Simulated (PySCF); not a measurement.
Species: 4-methyl-1-pentene, C₆H₁₂.
Cartesian coordinates in Å at the GFN2-xTB level; atoms count from 1:
```xyz
18
C6H12 angstrom
C     -2.7279   -0.2128    0.1451
C     -1.6748    0.5643    0.3131
C     -0.4704    0.5695   -0.5712
C      0.8181    0.2712    0.2100
C      0.7729   -1.1388    0.7930
C      2.0383    0.4398   -0.6919
H     -2.7875   -0.9163   -0.6694
H     -3.5771   -0.1794    0.8064
H     -1.6389    1.2611    1.1415
H     -0.5919   -0.1664   -1.3685
H     -0.3781    1.5577   -1.0328
H      0.8941    0.9882    1.0358
H      1.6770   -1.3486    1.3608
H      0.6889   -1.8754   -0.0036
H     -0.0848   -1.2498    1.4526
H      2.0909    1.4529   -1.0854
H      2.9525    0.2410   -0.1365
H      1.9901   -0.2520   -1.5307
```

The geometry is computed with GFN2-xTB (gas phase).

Take the most abundant isotopes and a rigid rotor. The values belong to one conformer with, in the numbering `[CH2:1]=[CH:2][CH2:3][CH:4]([CH3:5])[CH3:6]`, C1–C2–C3–C4 -122°, C2–C3–C4–C5 64°.

Q: What are A, B and C (MHz)?

A: Ia = 73.09, Ib = 251.77, Ic = 292.37 u·Å²; 505379 MHz·u·Å²/I gives A = 6914, B = 2007, C = 1729 MHz.

Q: Classify the top.

A: An asymmetric top. Ray's parameter κ = (2B − A − C)/(A − C) = -0.892; −1 is the prolate and +1 the oblate limit.

Q: Is it planar, by Δ = Ic − Ia − Ib?

A: Not planar: Δ = Ic − Ia − Ib = -32.50 u·Å². For a rigid frame Δ = −2 Σ m c², so Σ m c² = 16.25 u·Å² lies off the ab plane: 11.06 from hydrogen and 5.19 from heavier atoms. The atom farthest from that plane is 1.49 Å away.

Q: List the rotational levels J(Ka,Kc) to J = 3 (K).

A: Above 0(0,0), as E/k:
J = 1: 1(0,1) 0.179, 1(1,1) 0.415, 1(1,0) 0.428
J = 2: 2(0,2) 0.537, 2(1,2) 0.760, 2(1,1) 0.800, 2(2,1) 1.507, 2(2,0) 1.507
J = 3: 3(0,3) 1.073, 3(1,3) 1.277, 3(1,2) 1.358, 3(2,2) 2.044, 3(2,1) 2.047, 3(3,1) 3.256, 3(3,0) 3.256

Q: Estimate the classical rotational partition function at 50 K, 100 K and 500 K.

A: Point group C1, symmetry number σ = 1; q = (√π/σ)·√((kT/h)³/(ABC)), k/h = 20836.6 MHz/K: 12200 at 50 K, 34400 at 100 K, 385000 at 500 K.

Stationary, but not proved a minimum. These are rigid-rotor constants of the computed structure; measured ground-state constants (B0) also hold zero-point vibration.

The B3LYP/pcJ-1 indirect spin-spin coupling run behind this (18 atoms in its input) took 60 s (wall time) on one thread of Arm Neoverse V2, with a peak memory of 1.1 GiB. The host was shared with other jobs, which can slow a run.
